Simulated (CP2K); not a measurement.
**DFTB2 run of H3PO (SMILES OP)**

Aim: the energy difference between two shapes of H3PO at DFTB2, from 2 runs. 

The results are computed with CP2K 2026.2.

3 further runs of the same task are left out: 2 that didn't finish, 1 set aside as unsound or not needed.

**1. Starting point**

H3PO: 5 atoms, total charge 0, spin state singlet. SMILES: `OP`. The coordinates come from a GFN2-xTB relaxation. This is one conformer, not always the lowest.

Bond lengths: O1–P2 1.645 Å, O1–H3 0.958 Å, P2–H4 1.403 Å, P2–H5 1.403 Å. Angles: O1–P2–H4 95.9°, O1–P2–H5 95.7°, P2–O1–H3 113.3°, H4–P2–H5 91.5°.

**2. Energy and gradient at DFTB2**

Contents of run.inp:

```
&GLOBAL
 PROJECT run
 RUN_TYPE ENERGY_FORCE
 PRINT_LEVEL MEDIUM
&END
&FORCE_EVAL
 METHOD Quickstep
 &DFT
  &QS
   METHOD DFTB
   EPS_DEFAULT 1.0E-10
   &DFTB
    SELF_CONSISTENT T
    &PARAMETER
     PARAM_FILE_PATH DFTB/scc
     PARAM_FILE_NAME scc_parameter
     UFF_FORCE_FIELD uff_table
    &END
   &END
  &END
  &POISSON
   PERIODIC NONE
   POISSON_SOLVER ANALYTIC
  &END
  &SCF
   SCF_GUESS ATOMIC
   EPS_SCF 1.0E-06
   MAX_SCF 40
   &OT
    MINIMIZER CG
    PRECONDITIONER FULL_SINGLE_INVERSE
   &END
   &OUTER_SCF
    EPS_SCF 1.0E-06
    MAX_SCF 10
   &END
  &END
  &PRINT
   &MOMENTS
    PERIODIC F
    REFERENCE COM
    MAX_MOMENT 1
   &END
   &MO_CUBES
    NLUMO 3
    NHOMO -1
    WRITE_CUBE F
   &END
   &HIRSHFELD OFF
   &END
  &END
 &END
 &SUBSYS
  &CELL
   ABC 10.4 10.6 9.5
   PERIODIC NONE
  &END
  &COORD
   UNIT bohr
   O      0.6177893    -1.0175986     1.4447145
   P      0.1428066     0.4448226    -1.2567813
   H      2.0853695    -2.0784909     1.4362674
   H     -2.4330035    -0.1541450    -1.4404059
   H     -0.4129619     2.8054118    -0.1837948
  &END
  &TOPOLOGY
   &CENTER_COORDINATES
   &END
  &END
 &END
 &PRINT
  &FORCES ON
  &END
 &END
&END
```

Run with:

```bash
$ OMP_NUM_THREADS=1 cp2k.psmp -i run.inp -o run.out
```

Standard output:

```text
CP2K| version string:                                       CP2K version 2026.2
[...]
 GLOBAL| Method name                                                        CP2K
[...]
 GLOBAL| Run type                                                   ENERGY_FORCE
[...]
                             - Atoms:                                          5
[...]
                             - Spherical basis functions:                     16
[...]
 Number of electrons:                                                         14
[...]
     1 OT CG       0.80E-01    0.0     0.33498085        -4.8590067162 -4.86E+00
[...]
    26 OT CG       0.76E-01    0.0     0.00000066        -6.2413090738 -5.30E-12
  *** SCF run converged in    26 steps ***
[...]
 TB_DIPOLE| Moment [Debye]          1.13772032      -0.88406469       0.15269122
 TB_DIPOLE| Derivative [a.u.]       0.00000000       0.00000000       0.00000000
 *** WARNING in qs_scf_post_tb.F:608 :: Printing of MO cube files not ***
 *** implemented for TB methods.                                      ***
 ENERGY| Total FORCE_EVAL ( QS ) energy [hartree]             -6.241309073762273
 FORCES| Atomic forces [hartree/bohr]
 FORCES|   Atom     x               y               z               |f|
 FORCES|      1  2.16097835E-03 -4.39229264E-03  7.30084593E-03   8.79001782E-03
 FORCES|      2  4.19247602E-03  2.93361754E-03 -1.27625864E-02   1.37501483E-02
 FORCES|      3  6.05170553E-03 -6.94588084E-03  6.22054960E-03   1.11159182E-02
 FORCES|      4 -1.32966780E-02 -5.88507276E-03 -4.73257012E-03   1.52915973E-02
 FORCES|      5  8.91518087E-04  1.42896287E-02  3.97376102E-03   1.48586362E-02
 FORCES| Sum     1.73472348E-18 -2.42861287E-17  1.31838984E-16
 FORCES| Total atomic force                                       1.34068427E-16
[...]
```

Run time: 1.5 s. Hardware: 1 thread of Intel Xeon Platinum 8375C at 2.90GHz (Ice Lake), shared host; peak memory 0.18 GiB.

**3. The distorted shape, same level**

Contents of mol.inp:

```
&GLOBAL
   PROJECT mol
   RUN_TYPE ENERGY_FORCE
   PRINT_LEVEL MEDIUM
&END

&FORCE_EVAL
   METHOD QS
   &DFT
      &QS
         METHOD DFTB
         EPS_DEFAULT 1.0E-10
         &DFTB
            SELF_CONSISTENT T
            &PARAMETER
               PARAM_FILE_PATH DFTB/scc
               PARAM_FILE_NAME scc_parameter
               UFF_FORCE_FIELD uff_table
            &END
         &END
      &END
      &POISSON
         PERIODIC NONE
         POISSON_SOLVER ANALYTIC
      &END
      &SCF
         SCF_GUESS ATOMIC
         EPS_SCF 1.0E-06
         MAX_SCF 40
         &OT
            MINIMIZER CG
            PRECONDITIONER FULL_SINGLE_INVERSE
         &END
         &OUTER_SCF
            EPS_SCF 1.0E-06
            MAX_SCF 10
         &END
      &END
      &PRINT
         &MOMENTS
            PERIODIC F
            REFERENCE COM
            MAX_MOMENT 1
         &END
         &MO_CUBES
            NLUMO 3
            NHOMO -1
            WRITE_CUBE F
         &END
         &HIRSHFELD OFF
         &END
      &END
   &END
   &SUBSYS
      &CELL
         ABC 10.5 10.7 9.4
         PERIODIC NONE
      &END
      &COORD
         UNIT bohr
         O      0.6256675    -1.1546038     1.2728893
         P      0.1567773     0.4069865    -1.1873225
         H      2.2051157    -2.3296317     1.3863919
         H     -2.4885917    -0.0669965    -1.2315118
         H     -0.1890501     2.8102835    -0.1992962
      &END
      &TOPOLOGY
         &CENTER_COORDINATES
         &END
      &END
   &END
   &PRINT
      &FORCES ON
      &END
   &END
&END
```

Run with:

```bash
$ OMP_NUM_THREADS=1 cp2k.psmp -i mol.inp > mol.out 2>&1
```

Standard output:

```text
CP2K| version string:                                       CP2K version 2026.2
[...]
 GLOBAL| Method name                                                        CP2K
[...]
 GLOBAL| Run type                                                   ENERGY_FORCE
[...]
                             - Atoms:                                          5
[...]
                             - Spherical basis functions:                     16
[...]
 Number of electrons:                                                         14
[...]
     1 OT CG       0.80E-01    0.0     0.35706125        -4.6639859806 -4.66E+00
[...]
    27 OT CG       0.91E-01    0.0     0.00000073        -6.2305278960 -6.07E-12
  *** SCF run converged in    27 steps ***
[...]
 TB_DIPOLE| Moment [Debye]          1.34665876      -1.18134376       0.52115238
 TB_DIPOLE| Derivative [a.u.]       0.00000000       0.00000000       0.00000000
 *** WARNING in qs_scf_post_tb.F:608 :: Printing of MO cube files not ***
 *** implemented for TB methods.                                      ***
 ENERGY| Total FORCE_EVAL ( QS ) energy [hartree]             -6.230527896001284
 FORCES| Atomic forces [hartree/bohr]
 FORCES|   Atom     x               y               z               |f|
 FORCES|      1  6.61969393E-02 -7.27862013E-02  6.10815577E-02   1.15805106E-01
 FORCES|      2 -1.15547069E-02  1.87953787E-02 -6.71361057E-02   7.06684810E-02
 FORCES|      3 -4.86061791E-02  3.54670980E-02  3.49181514E-04   6.01714019E-02
 FORCES|      4 -7.21808253E-03 -1.64905127E-03 -5.15926807E-03   9.02430787E-03
 FORCES|      5  1.18202922E-03  2.01727758E-02  1.08646346E-02   2.29429371E-02
 FORCES| Sum     1.73472348E-17 -6.93889390E-18 -1.21430643E-17
 FORCES| Total atomic force                                       2.22829265E-17
[...]
```

Wall time 1.4 s (1 thread of Intel Xeon Platinum 8375C at 2.90GHz (Ice Lake), shared host); peak memory 0.18 GiB.

**4. Outcome**

Level: DFTB2.

| quantity | value |
| --- | --- |
| first shape: total energy | -6.24131 Eh |
| first shape: dipole moment (from atomic charges alone) | 1.45 D |
| first shape: largest force on an atom | 0.786 eV/Å |
| distorted shape: total energy | -6.23053 Eh |
| distorted shape: dipole moment (from atomic charges alone) | 1.87 D |
| distorted shape: largest force on an atom | 5.955 eV/Å |
| energy change with the atoms displaced | 0.293 eV |

With the atoms displaced the energy rises by 0.29 eV (6.8 kcal/mol). The first shape isn't relaxed at this level, so the change isn't measured from a minimum. The largest force (first shape) is 0.79 eV/Å: the shape isn't a stationary point for this species at this level. The dipole (first shape) comes from point charges on the atoms alone, without atomic dipoles, so it is partial. The dipole (distorted shape) comes from point charges on the atoms alone, without atomic dipoles, so it is partial.
